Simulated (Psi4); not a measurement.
Pair of molecules, SMILES C=C with SMILES C=O (the first has 6 atoms); geometry from B3LYP-D3(BJ)/def2-TZVP, rigid monomers moved along the line of their centres of mass till C2···C7 is 3.75 Å.
(charge 0, multiplicity 1):
```xyz
10

C     -0.641    -0.470     0.315
C      0.209     0.545     0.246
H     -0.354    -1.423     0.740
H     -1.656    -0.389    -0.057
H     -0.074     1.498    -0.184
H      1.225     0.460     0.613
C     -0.056     0.160     3.968
O      0.836    -0.555     4.332
H      0.101     1.231     3.740
H     -1.092    -0.208     3.840
```

The numbers are results of SAPT0/jun-cc-pV(D+d)Z in Psi4, not measurements.

Problem. Give the four SAPT terms and the total, and say what mostly holds the pair together.

Solution. electrostatics -1.33, exchange 0.95, induction -0.22, dispersion -0.78, total -1.38 kcal/mol; the largest attraction is electrostatics.
